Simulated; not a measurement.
Gas-phase electronic energies from the program, PBE0-D4/def2-TZVP geometries. CCSD(T)/CBS adds triple-zeta CCSD(T) − MP2 to the extrapolated MP2 energy (def2 sets, frozen cores). This one scheme is used for every species. DFT in def2-TZVPP. Each species was taken in one conformer, which may not be the lowest.

`CCC(C)S` + CH₃OH → `COC(C)S` + `CC`  (substitution at a C–C bond)

`CCC(C)S`:

Z-matrix (Å, degrees):
```
C
C 1 1.517
H 1 1.094 2 111.3
H 1 1.092 2 110.9 3 119.8
H 1 1.092 2 111.4 3 -120.7
C 2 1.522 1 114.9 3 54.7
H 2 1.097 1 109.3 3 -65.7
H 2 1.095 1 110.0 3 177.7
S 6 1.826 2 113.3 1 63.6
C 6 1.519 2 111.5 1 -176.3
H 6 1.094 2 109.4 1 -55.5
H 9 1.341 6 97.7 2 -66.9
H 10 1.091 6 111.5 2 177.3
H 10 1.094 6 110.8 2 -62.2
H 10 1.093 6 110.0 2 57.0
```

CH₃OH:

Z-matrix (Å, degrees):
```
C
O 1 1.409
H 1 1.097 2 112.4
H 1 1.090 2 107.0 3 -118.5
H 1 1.097 2 112.4 3 123.0
H 2 0.959 1 108.5 3 -61.6
```

`COC(C)S`:

Cartesian coordinates in Å:
```
C -0.288 1.934 0.098
O -0.576 0.597 0.419
C 0.369 -0.321 -0.031
C 0.085 -1.642 0.640
S 0.432 -0.477 -1.859
H 0.677 2.244 0.521
H -1.080 2.544 0.533
H -0.264 2.085 -0.987
H 1.384 0.025 0.212
H -0.913 -1.993 0.370
H 0.120 -1.518 1.725
H 0.815 -2.391 0.337
H -0.760 -1.085 -1.979
```

`CC`:

Z-matrix (Å, degrees):
```
C
C 1 1.519
H 1 1.093 2 111.4
H 1 1.093 2 111.4 3 120.0
H 1 1.093 2 111.4 3 -120.0
H 2 1.093 1 111.4 3 180.0
H 2 1.093 1 111.4 3 -60.0
H 2 1.093 1 111.4 3 60.0
```

| species | B97M-V energy (Eh) |
| --- | --- |
| `CCC(C)S` | -556.61857 |
| CH₃OH | -115.74555 |
| `COC(C)S` | -592.50488 |
| `CC` | -79.85661 |

Question: Work out ΔE.

Answer: ΔE = (-592.50488) + (-79.85661) − (-556.61857) − (-115.74555) = 0.00263 Eh = +0.07 eV. CCSD(T)/CBS gives +0.20 eV.

Largest T1 diagnostic among the species: 0.011.

In def2-TZVPP, CCSD(T) changes the Hartree–Fock value by +0.08 eV (the triples alone add −0.01 eV) and MP2 changes it by +0.13 eV. Leaving LDA and LC-ωPBE aside and taking each functional with its dispersion term where it has one, the values, not all of them listed here, spread over 0.13 eV, from BLYP-D4 to PBE-QIDH.

Wall-clock times of runs on species here (6 to 15 atoms): BLYP-D4/def2-TZVPP single point (4 runs), 0.6 to 2.9 s each on 2 to 4 threads; PBE0-D4/def2-TZVPP single point (4 runs), 0.65 to 3.7 s each on 2 to 4 threads; LC-wPBE/def2-TZVPP single point (2 runs), 2.5 to 3.6 s each on 4 threads; PBE0-D4/def2-TZVP relaxation (4 runs), 2.7 to 29 s each on 2 to 4 threads; PBE0-D4/def2-TZVP vibrational analysis (4 runs), 20 s to 4.3 min each on 2 to 4 threads; CCSD(T)/def2-TZVPP single point (4 runs), 6 s to 5.2 min each on 2 to 4 threads. They ran on Arm Neoverse V2 or Intel Xeon (where recorded). Some hosts were shared, so the times are rough. The program was a development build.
